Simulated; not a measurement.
The same path of C3H5NO (10 atoms, charge 0, multiplicity 1) was run twice with different band settings. Lost on the way: C2–H8. Made: N1–H8.

Level of theory: RKS B3LYP-D4/def2-SVP.

Relaxed end points:

```xyz
10
Properties=species:S:1:pos:R:3
N -1.546 -1.131 -0.547
C -0.546 -0.702 0.343
C 0.373 0.224 0.084
C 1.563 1.006 0.258
O 0.717 1.074 -0.936
H -2.457 -1.233 -0.105
H -1.631 -0.534 -1.367
H -0.494 -1.230 1.299
H 2.554 0.563 0.092
H 1.551 1.911 0.881
```

```xyz
10
Properties=species:S:1:pos:R:3
N -1.378 -1.041 -0.124
C -0.414 -0.550 0.993
C 0.444 0.248 0.365
C 1.554 1.139 0.192
O 0.703 0.736 -0.931
H -2.340 -0.798 0.130
H -1.191 -0.668 -1.075
H -1.346 -2.064 -0.171
H 2.581 0.751 0.151
H 1.471 2.198 0.473
```

Common settings: movable images 5; climbing image yes; spring 5.0 eV/Å²; optimiser quadratic models (default); start path through a guess of the saddle point; iteration limit 60; end points relaxed.

| run | force threshold |
| --- | --- |
| 1 | 0.05 eV/Å |
| 2 | 0.5 eV/Å |

Task: What does each run give, and how far can it be trusted?

Result: Run 1: converged after 11 iterations, highest image 3.594 eV above the first end. Neighbouring images differ by up to 1.7 eV, so the band resolves the path poorly. A vibrational analysis at the climbing image gives one clearly imaginary mode, 1619i cm⁻¹: a first-order saddle point.
Run 2: converged after 7 iterations, highest image 3.597 eV above the first end. The threshold of 0.5 eV/Å is loose, so the images may lie well off the minimum-energy path. Neighbouring images differ by up to 1.7 eV, so the band resolves the path poorly. The order of the stationary point at the top wasn't checked.
The orbitals stay closed-shell, which can raise the energy where a bond breaks towards radicals; this wasn't checked here.

Wall times: B3LYP-D4/def2-SVP relaxation (2 runs, 10 atoms), 20 to 22 s each; B3LYP-D4/def2-SVP vibrational analysis, 90 s; B3LYP-D4/def2-SVP path search (2 runs, 10 atoms), 83 s to 2.3 min each. They ran on 2 threads of Arm Neoverse V1. Launch command: `dft run input.yaml --threads 2 --pin off --max-ram 3072MiB --backend cpu --events-out ev --progress --plain --runs-dir out`. Each time covers all that its run computed. The hosts were shared with other jobs. The program was a development build.
